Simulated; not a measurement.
# AsH⁺, doublet: the ladder up to UCCSDT(Q)

Geometry: a PBE0/def2-TZVP stationary point for this spin.

```yaml
atoms:
  - { symbol: As, position_ang: [0.0000, 0.0000, 0.0000] }
  - { symbol: H, position_ang: [0.0000, 0.0000, 1.5348] }
```

Basis cc-pVQZ. Correlated methods freeze the noble-gas cores and the filled d shells of p-block atoms, which leaves 5 electrons in 84 orbitals. R marks a restricted (for open shells ROHF) determinant, U an unrestricted one. Active spaces: valence = (5e, 5o) chosen from the atoms' valence shells. No spin–orbit coupling is included, and no scalar relativity.

Full CI isn't at hand for all of this; UCCSDT(Q) serves as the reference, and is uncertain by about the last step of the cluster series. The frozen core follows each run's orbitals, which can shift R against U totals by a few meV for light atoms and by up to 0.1 eV past Ca.

The UHF ⟨S²⟩ is 0.763, the T1 diagnostic (RCCSD) is 0.0192 and the largest doubles amplitude (RCCSD) is 0.065. The T1 diagnostic (UCCSD) is 0.0131.

| level | E − E(UCCSDT(Q)) (meV) | share of correlation (%) | wall time |
| --- | --- | --- | --- |
| UHF | 3016 | 4.01 | – |
| UMP2 | 651 | 79.29 | – |
| UCCSD | 93 | 97.04 | – |
| UCCSD(T) | 17 | 99.46 | 9 s |
| UCCSDT | 2 | 99.94 | – |

The correlation energy at UCCSDT(Q), counted from RHF, is -3.142 eV. That run took 6 s on 2 threads of AMD EPYC 7R13 with a shared H100 80 GB, shared host.

Run but not shown, since their state or frozen core can't be matched to the reference's or they repeat it: RHF, RMP2, RCCSD, RCCSD(T), BCCD(T), RCCSDT, RCCSDT(Q), CASSCF (valence space), NEVPT2 (valence space), NEVPT4(SD) (valence space), MRCISD (valence space), MRCISD+Q (valence space).

Times hold each run's SCF and search for its determinant on a shared host, so for small cases they say little of a method's own cost; they ran on 1 thread of AMD EPYC 7R13.

Natural occupations of CASSCF (valence space) about the gap: 1.978 1.941 1.000 0.048 0.032; effectively unpaired electrons, Σ n²(2−n)², 1.03.
